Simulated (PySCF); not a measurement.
The vertical singlet excitations below were computed for one of the candidates. Method: PySCF 2.14.0, density-fitted response routines, TDDFT CAM-B3LYP/def2-SVPD, vertical, gas phase, core orbitals frozen in the response. Geometries: PBE0-D3(BJ)/def2-SVP, one conformer each.

```
state  E (eV)  λ (nm)       f
   S1    6.26   198.1   0.020
   S2    6.58   188.5  0.0002
   S3    6.88   180.2  0.0089
   S4    6.93   179.0   0.335
   S5    7.64   162.2  0.0039
   S6    7.95   156.0   0.025
   S7    8.14   152.4   0.018
   S8    8.37   148.1   0.032
   S9    8.77   141.4   0.126
  S10    8.78   141.2  0.0000
```

Orbital energies (eV): HOMO-3 -11.71, HOMO-2 -11.13, HOMO-1 -10.83, HOMO -7.68, LUMO 1.44, LUMO+1 1.86, LUMO+2 2.02.

Problem. Which structure fits? All have the formula C4H8O.
A. `C/C=C/OC`
B. `COC1CC1`
C. `OC1CCC1`
D. `CC(C)C=O`

Solution. A. Its S1 lies at 6.26 eV; the nearest of the others has S1 at 6.82 eV. S1 is HOMO→LUMO (90%). Löwdin shares by element: HOMO carbon 63% or more, oxygen 24%; LUMO carbon 37% or more, hydrogen 20% or more (atoms not listed hold the other 43%). At the same level the other candidates give, for their lowest levels:
- `CC(C)C=O`: 4.32 eV (f 0.000); 7.26 eV (f 0.018); 8.14 eV (f 0.033); 8.17 eV (f 0.057); 8.27 eV (f 0.016); T1 3.73 eV; HOMO -8.91, LUMO 0.40 eV
- `COC1CC1`: 7.19 eV (f 0.015); 7.69 eV (f 0.011); 7.86 eV (f 0.022); 8.07 eV (f 0.016); 8.19 eV (f 0.008); T1 7.04 eV; HOMO -8.69, LUMO 1.50 eV
- `OC1CCC1`: 6.82 eV (f 0.008); 7.94 eV (f 0.016); 8.17 eV (f 0.014); 8.24 eV (f 0.038); 8.55 eV (f 0.005); T1 6.55 eV; HOMO -9.12, LUMO 1.22 eV

The values belong to the conformer `[CH3:1]/[CH:2]=[CH:3]/[O:4][CH3:5]`: C2–C3–O4–C5 0°.
Triplets come from the Tamm–Dancoff approximation.

Timing: 4 timed runs behind this (TDDFT CAM-B3LYP/def2-SVPD; inputs of 13 atoms) needed 31 s to 2 min of wall time each, on one thread of Arm Neoverse N1 (where recorded). Some hosts were shared with other jobs, which can slow a run.
